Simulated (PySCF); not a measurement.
PySCF input (M06-2X/def2-TZVPD):

```python
from pyscf import gto, scf, dft

mol = gto.M(
    atom='''
    Si   -0.00000000   -0.00000000   -1.13393692
    Si    0.00000000    0.00000000    1.13393692
    ''',
    basis='def2-tzvpd',
    charge=1,
    spin=3,
    symmetry='D2h',
    verbose=4,
)

mf = dft.UKS(mol, xc='m062x').density_fit(auxbasis='def2-universal-jkfit')
mf.grids.level = 4
mf.conv_tol = 1e-9
mf.max_cycle = 100
mf.max_memory = 1500
mf.kernel()
if not mf.converged:
    mf = mf.newton()
    mf.kernel(mf.make_rdm1())
mf.analyze()
```

End of the output:

```
Extra cycle  E= -578.539904212154  delta_E= -6.37e-12  |g|= 5.91e-07  |ddm|= 5.95e-06
converged SCF energy = -578.539904212154  <S^2> = 3.7536108  2S+1 = 4.001805
**** SCF Summaries ****
Total Energy =                        -578.539904212153942
Nuclear Repulsion Energy =              45.733907905706076
One-electron Energy =                 -885.839682329388779
Two-electron Energy =                  261.565870211528818
Two-electron Coulomb Energy =          302.983964738013356
DFT Exchange-Correlation Energy =      -41.418094526484509
HOMO-LUMO gap [eV] =                     4.452311478410500
Wave-function symmetry = B1g
alpha occupancy for each irrep:     Ag  B1g  B2g  B3g   Au  B1u  B2u  B3u
                                     5    0    1    1    0    4    2    2
beta  occupancy for each irrep:     Ag  B1g  B2g  B3g   Au  B1u  B2u  B3u
                                     4    0    1    1    0    4    1    1
**** MO energy ****
alpha MO #1 (B1u #1), energy= -67.3103878962367 occ= 1
alpha MO #2 (Ag #1), energy= -67.3103700686407 occ= 1
alpha MO #3 (Ag #2), energy= -5.84071130553271 occ= 1
alpha MO #4 (B1u #2), energy= -5.84052693077923 occ= 1
alpha MO #5 (Ag #3), energy= -4.15093038679864 occ= 1
alpha MO #6 (B2u #1), energy= -4.1504593415596 occ= 1
alpha MO #7 (B3u #1), energy= -4.1504593415596 occ= 1
alpha MO #8 (B2g #1), energy= -4.15041105002867 occ= 1
alpha MO #9 (B3g #1), energy= -4.15041105002868 occ= 1
alpha MO #10 (B1u #3), energy= -4.15021976368205 occ= 1
alpha MO #11 (Ag #4), energy= -0.854002199692719 occ= 1
alpha MO #12 (B1u #4), energy= -0.681177433618958 occ= 1
alpha MO #13 (Ag #5), energy= -0.516943309676432 occ= 1
alpha MO #14 (B2u #2), energy= -0.499363022599904 occ= 1
alpha MO #15 (B3u #2), energy= -0.4993630225999 occ= 1
alpha MO #16 (B2g #2), energy= -0.276029519405152 occ= 0
alpha MO #17 (B3g #2), energy= -0.276029519405151 occ= 0
alpha MO #18 (B1u #5), energy= -0.152270700121205 occ= 0
alpha MO #19 (Ag #6), energy= -0.119242367474449 occ= 0
alpha MO #20 (B1g #1), energy= -0.083721715320402 occ= 0
alpha MO #21 (Ag #7), energy= -0.0837177469292634 occ= 0
alpha MO #22 (B1u #6), energy= -0.074712452623503 occ= 0
alpha MO #23 (Ag #8), energy= -0.0578370329656668 occ= 0
alpha MO #24 (B2u #3), energy= -0.0550454180298221 occ= 0
alpha MO #25 (B3u #3), energy= -0.055045418029823 occ= 0
alpha MO #26 (B2g #3), energy= -0.0166493517168913 occ= 0
alpha MO #27 (B3g #3), energy= -0.0166493517168886 occ= 0
alpha MO #28 (Au #1), energy= 0.00413652037015877 occ= 0
alpha MO #29 (B1u #7), energy= 0.00413829190903314 occ= 0
alpha MO #30 (B1u #8), energy= 0.0258101367317725 occ= 0
alpha MO #31 (B2u #4), energy= 0.0477091638007892 occ= 0
alpha MO #32 (B3u #4), energy= 0.0477091638007909 occ= 0
alpha MO #33 (Ag #9), energy= 0.0714958736466293 occ= 0
alpha MO #34 (B2u #5), energy= 0.11068148545021 occ= 0
alpha MO #35 (B3u #5), energy= 0.110681485450213 occ= 0
alpha MO #36 (B1g #2), energy= 0.117522439562937 occ= 0
alpha MO #37 (Ag #10), energy= 0.117529439700087 occ= 0
alpha MO #38 (B1u #9), energy= 0.159955449916156 occ= 0
alpha MO #39 (Au #2), energy= 0.174693262535663 occ= 0
alpha MO #40 (B1u #10), energy= 0.174700817608514 occ= 0
alpha MO #41 (Ag #11), energy= 0.21144731595502 occ= 0
alpha MO #42 (B2g #4), energy= 0.218521393639872 occ= 0
alpha MO #43 (B3g #4), energy= 0.218521393639866 occ= 0
alpha MO #44 (B2g #5), energy= 0.239674056920162 occ= 0
alpha MO #45 (B3g #5), energy= 0.239674056920161 occ= 0
alpha MO #46 (Ag #12), energy= 0.241149535952994 occ= 0
alpha MO #47 (B1u #11), energy= 0.322003366111204 occ= 0
alpha MO #48 (B1u #12), energy= 0.493162452276666 occ= 0
alpha MO #49 (B1g #3), energy= 0.657779141931146 occ= 0
alpha MO #50 (Ag #13), energy= 0.657779587342658 occ= 0
alpha MO #51 (Ag #14), energy= 0.707011579827682 occ= 0
alpha MO #52 (B2u #6), energy= 0.712052165164083 occ= 0
alpha MO #53 (B3u #6), energy= 0.712052165164083 occ= 0
alpha MO #54 (B2u #7), energy= 0.725238978561929 occ= 0
alpha MO #55 (B3u #7), energy= 0.725238978561931 occ= 0
alpha MO #56 (B2g #6), energy= 0.809042148922037 occ= 0
alpha MO #57 (B3g #6), energy= 0.809042148922036 occ= 0
alpha MO #58 (B1g #4), energy= 0.819403796443484 occ= 0
alpha MO #59 (Ag #15), energy= 0.819430370063563 occ= 0
alpha MO #60 (B2g #7), energy= 0.832011566546742 occ= 0
alpha MO #61 (B3g #7), energy= 0.832011566546742 occ= 0
alpha MO #62 (Au #3), energy= 0.844397549840556 occ= 0
alpha MO #63 (B1u #13), energy= 0.844432640586305 occ= 0
alpha MO #64 (B1u #14), energy= 0.887400230129579 occ= 0
alpha MO #65 (B2u #8), energy= 0.925544439831525 occ= 0
alpha MO #66 (B3u #8), energy= 0.925544439831526 occ= 0
alpha MO #67 (B2u #9), energy= 0.95996425048752 occ= 0
alpha MO #68 (B3u #9), energy= 0.959964250487519 occ= 0
alpha MO #69 (Ag #16), energy= 0.989122120963039 occ= 0
alpha MO #70 (Au #4), energy= 0.994388901263181 occ= 0
alpha MO #71 (B1u #15), energy= 0.994392312528044 occ= 0
alpha MO #72 (B2g #8), energy= 1.06165760338147 occ= 0
alpha MO #73 (B3g #8), energy= 1.06165760338145 occ= 0
alpha MO #74 (B1u #16), energy= 1.06973851563897 occ= 0
alpha MO #75 (B2g #9), energy= 1.37513767030015 occ= 0
alpha MO #76 (B3g #9), energy= 1.37513767030014 occ= 0
alpha MO #77 (Ag #17), energy= 1.47953320349355 occ= 0
alpha MO #78 (B1u #17), energy= 1.59295255885728 occ= 0
alpha MO #79 (B2u #10), energy= 5.78323761814002 occ= 0
alpha MO #80 (B3u #10), energy= 5.78323761814003 occ= 0
alpha MO #81 (B2g #10), energy= 5.91480340290103 occ= 0
alpha MO #82 (B3g #10), energy= 5.91480340290101 occ= 0
alpha MO #83 (Ag #18), energy= 5.99755031787684 occ= 0
alpha MO #84 (B1u #18), energy= 6.0831770894364 occ= 0
alpha MO #85 (Ag #19), energy= 9.2051389587915 occ= 0
alpha MO #86 (B1u #19), energy= 9.82532322732559 occ= 0
beta  MO #1 (B1u #1), energy= -67.30127657716 occ= 1
beta  MO #2 (Ag #1), energy= -67.3012568324324 occ= 1
beta  MO #3 (Ag #2), energy= -5.83730047506542 occ= 1
beta  MO #4 (B1u #2), energy= -5.83723051475902 occ= 1
beta  MO #5 (B2u #1), energy= -4.14031684738376 occ= 1
beta  MO #6 (B3u #1), energy= -4.14031684738375 occ= 1
beta  MO #7 (B2g #1), energy= -4.14025657081763 occ= 1
beta  MO #8 (B3g #1), energy= -4.14025657081763 occ= 1
beta  MO #9 (Ag #3), energy= -4.13834479713251 occ= 1
beta  MO #10 (B1u #3), energy= -4.13760821320273 occ= 1
beta  MO #11 (Ag #4), energy= -0.772392816260895 occ= 1
beta  MO #12 (B1u #4), energy= -0.608538721179332 occ= 1
beta  MO #13 (Ag #5), energy= -0.335743592294582 occ= 0
beta  MO #14 (B2u #2), energy= -0.334102580699659 occ= 0
beta  MO #15 (B3u #2), energy= -0.334102580699659 occ= 0
beta  MO #16 (B2g #2), energy= -0.233285787653188 occ= 0
```
